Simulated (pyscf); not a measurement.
**Routes from H₃Si–SiH•–SiH₃ + F–SiH₃**

Candidate steps break at most two bonds and form at most two. Each was searched with GFN2-xTB (tblite) first. Structures and frequencies: ωB97X-D3(BJ)/def2-SVP in PySCF. Energies: ωB97M-D3(BJ)/def2-TZVP, kJ/mol, from the separated reactants, doublet surface; ΔG‡ with ideal gas, 1 atm, RRHO with modes under 100 cm⁻¹ raised to 100, one conformer, R ln 2 for chiral ones without a mode under 150 cm⁻¹.

```json
[
 {"products": "F–SiH(SiH₃)–SiH₃ + SiH₃•", "type": "atom transfer", "ΔE‡": "92.6", "ΔE": "+42.2", "ΔG‡ 298 K": "141.1", "ΔG‡ 900 K": "233.8", "ν‡ (cm⁻¹)": "266i"},
 {"products": "•H₂Si–SiH(SiH₃)–SiH₃ + HF", "type": "concerted two-bond exchange", "ΔE‡": "220.0", "ΔE": "+132.6", "ΔG‡ 298 K": "256.1", "ΔG‡ 900 K": "338.0", "ν‡ (cm⁻¹)": "904i"}
]
```

Row 1: On the product side the descent ends in a complex, 20.4 kJ/mol under the separated species and 56.3 kJ/mol under the saddle at ωB97X-D3(BJ)/def2-TZVP. Row 2: On the reactant side the descent ends in a complex, 20.3 kJ/mol under the separated species and 221.9 kJ/mol under the saddle at ωB97X-D3(BJ)/def2-TZVP. 

Plain bond fissions and candidates not yet searched are not listed, and one of them may be faster. Each barrier is that of the saddle found; lower ones may exist.
